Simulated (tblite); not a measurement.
# C2H2O2 (SMILES O=C=CO): IPEA1-xTB

Aim: the vertical singlet–triplet gap of C2H2O2 at IPEA1-xTB, from 2 runs. The job is set up through a Python script.

The calculation is run with tblite 0.8.0.

17 further runs of the same task are left out: 17 set aside as unsound or not needed.

### 1 The system as given

The species is C2H2O2 (6 atoms), meant as a singlet with charge 0. SMILES: `O=C=CO`. Geometry: relaxed at GFN2-xTB. This is one conformer, not always the lowest.

Bond lengths: O1–C2 1.167 Å, C2–C3 1.301 Å, C3–O4 1.391 Å, C3–H5 1.080 Å, O4–H6 0.961 Å. Angles: O1–C2–C3 175.6°, C2–C3–O4 123.7°, C2–C3–H5 117.4°, O4–C3–H5 118.9°, C3–O4–H6 108.4°.

### 2 Energy and gradient at IPEA1-xTB

job.py

```python
import json
import numpy as np
from tblite.interface import Calculator

symbols = ["O", "C", "C", "O", "H", "H"]
numbers = np.array([8, 6, 6, 8, 1, 1])
positions = np.array([  # bohr
    [1.584309, -3.968179, 1.182137],
    [0.862641, -1.975728, 0.569299],
    [0.237028, 0.285122, -0.163556],
    [-2.199603, 1.256290, 0.015534],
    [1.708596, 1.455278, -0.959093],
    [-2.192989, 2.947236, -0.644340],
])

tb = Calculator("IPEA1-xTB", numbers, positions, charge=0, uhf=0)
tb.set("verbosity", 0)
tb.set("accuracy", 0.1)
tb.add("spin-polarization", 1.0)
result = tb.singlepoint()

print(f"Energy: {result.get('energy') * 2625.4996:.8f} kJ/mol")
eps = np.atleast_2d(result.get("orbital-energies")) * 27.211386
occ = np.atleast_2d(result.get("orbital-occupations"))
filled = occ.sum(axis=0) if eps.shape[0] == 1 else occ[0]
homo = np.nonzero(filled > 0.5)[0].max()
print(f"HOMO {eps[0, homo]:.4f} eV")
if homo + 1 < eps.shape[1]:
    print(f"LUMO {eps[0, homo + 1]:.4f} eV, gap {eps[0, homo + 1] - eps[0, homo]:.4f} eV")
mu = result.get("dipole") * 2.541746
print(f"|mu|: {np.linalg.norm(mu):.4f} D, components " + " ".join(f"{c:.4f}" for c in mu))
q = result.get("charges")
g = result.get("gradient")
print("atom     charge      dE/dx        dE/dy        dE/dz   (Eh/bohr)")
for i, s in enumerate(symbols):
    print(f"{s:<2}{i + 1:<3} {q[i]:9.4f} {g[i, 0]:12.7f} {g[i, 1]:12.7f} {g[i, 2]:12.7f}")
print(f"gradient norm {np.linalg.norm(g):.6f} Eh/bohr")
out = {k: np.asarray(result.get(k)).tolist() for k in ("energy", "gradient", "charges", "dipole", "orbital-energies", "orbital-occupations")}
out.update(symbols=symbols, positions=(positions * 0.529177210903).tolist())
json.dump(out, open("results.json", "w"))
```

Started as:

```bash
python job.py
```

Standard output:

```text
Energy: -40175.18480513 kJ/mol
HOMO -10.1730 eV
LUMO -7.6575 eV, gap 2.5155 eV
|mu|: 3.5838 D, components 0.6521 3.2293 -1.4107
atom     charge      dE/dx        dE/dy        dE/dz   (Eh/bohr)
O 1     -0.2032    0.0001812   -0.0010264    0.0003973
C 2      0.1733    0.0015849   -0.0008878   -0.0000750
C 3      0.0030    0.0096926    0.0017951   -0.0029094
O 4     -0.3080   -0.0115582    0.0069813   -0.0000871
H 5      0.0937   -0.0017549   -0.0026711    0.0014449
H 6      0.2412    0.0018545   -0.0041911    0.0012293
gradient norm 0.018093 Eh/bohr
```

Wall time 0.24 s (1 thread of Arm Neoverse N1, shared host).

### 3 The triplet

run.py

```python
# IPEA1-xTB energy and gradient
import json
import numpy as np
from tblite.interface import Calculator
from tblite.interface import symbols_to_numbers

geometry = """
O      0.838380    -2.099870     0.625560
C      0.456490    -1.045510     0.301260
C      0.125430     0.150880    -0.086550
O     -1.163980     0.664800     0.008220
H      0.904150     0.770100    -0.507530
H     -1.160480     1.559610    -0.340970
"""
lines = [l.split() for l in geometry.strip().splitlines()]
symbols = [l[0] for l in lines]
numbers = np.array(symbols_to_numbers(symbols))
positions = np.array([l[1:4] for l in lines], float) / 0.529177210903

xtb = Calculator("IPEA1-xTB", numbers, positions, charge=0, uhf=2)
xtb.set("verbosity", 0)
xtb.set("accuracy", 0.1)
xtb.add("spin-polarization", 1.0)
wfn = xtb.singlepoint()

print(f"Energy: {wfn.get('energy') * 2625.4996:.8f} kJ/mol")
eps = np.atleast_2d(wfn.get("orbital-energies")) * 27.211386
occ = np.atleast_2d(wfn.get("orbital-occupations"))
filled = occ.sum(axis=0) if eps.shape[0] == 1 else occ[0]
homo = np.nonzero(filled > 0.5)[0].max()
print(f"HOMO {eps[0, homo]:.4f} eV")
if homo + 1 < eps.shape[1]:
    print(f"LUMO {eps[0, homo + 1]:.4f} eV, gap {eps[0, homo + 1] - eps[0, homo]:.4f} eV")
mu = wfn.get("dipole") * 2.541746
print(f"|mu|: {np.linalg.norm(mu):.4f} D, components " + " ".join(f"{c:.4f}" for c in mu))
q = wfn.get("charges")
g = wfn.get("gradient")
print("atom     charge      dE/dx        dE/dy        dE/dz   (Eh/bohr)")
for i, s in enumerate(symbols):
    print(f"{s:<2}{i + 1:<3} {q[i]:9.4f} {g[i, 0]:12.7f} {g[i, 1]:12.7f} {g[i, 2]:12.7f}")
print(f"gradient norm {np.linalg.norm(g):.6f} Eh/bohr")
out = {k: np.asarray(wfn.get(k)).tolist() for k in ("energy", "gradient", "charges", "dipole", "orbital-energies", "orbital-occupations")}
out.update(symbols=symbols, positions=(positions * 0.529177210903).tolist())
json.dump(out, open("results.json", "w"))
```

Started as:

```bash
python run.py
```

Standard output:

```text
Energy: -39949.54538031 kJ/mol
HOMO -7.8670 eV
LUMO -7.0736 eV, gap 0.7934 eV
|mu|: 3.5383 D, components 1.3260 2.9417 -1.4519
atom     charge      dE/dx        dE/dy        dE/dz   (Eh/bohr)
O 1     -0.1960   -0.0195045    0.0058018    0.0022803
C 2      0.1449    0.0289238    0.0408887   -0.0226508
C 3      0.0611    0.0657601   -0.0654146    0.0105339
O 4     -0.2709   -0.0772764    0.0380707    0.0028574
H 5      0.0836   -0.0012931   -0.0096414    0.0039804
H 6      0.1774    0.0033900   -0.0097052    0.0029989
gradient norm 0.140747 Eh/bohr
```

Wall time 0.24 s (1 thread of Arm Neoverse N1, shared host).

### 4 What came out

At IPEA1-xTB:

```
                                        quantity         value
                           singlet: total energy  -15.30192 Eh
                          singlet: dipole moment        3.58 D
                            singlet: HOMO energy     -10.17 eV
                            singlet: LUMO energy      -7.66 eV
                          singlet: HOMO–LUMO gap       2.52 eV
               singlet: largest force on an atom    0.694 eV/Å
                           triplet: total energy  -15.21598 Eh
                          triplet: dipole moment        3.54 D
  triplet: HOMO energy (as the program lists it)      -7.87 eV
  triplet: LUMO energy (as the program lists it)      -7.07 eV
               triplet: largest force on an atom    4.800 eV/Å
vertical energy of the triplet above the singlet      2.339 eV
```

At this shape the triplet lies 2.34 eV (54 kcal/mol) above the singlet. The largest force (singlet) is 0.69 eV/Å: the shape isn't a stationary point for this species at this level. Mulliken charges (singlet) run from -0.31 on O4 to +0.24 on H6. Mulliken charges (triplet) run from -0.27 on O4 to +0.18 on H6.
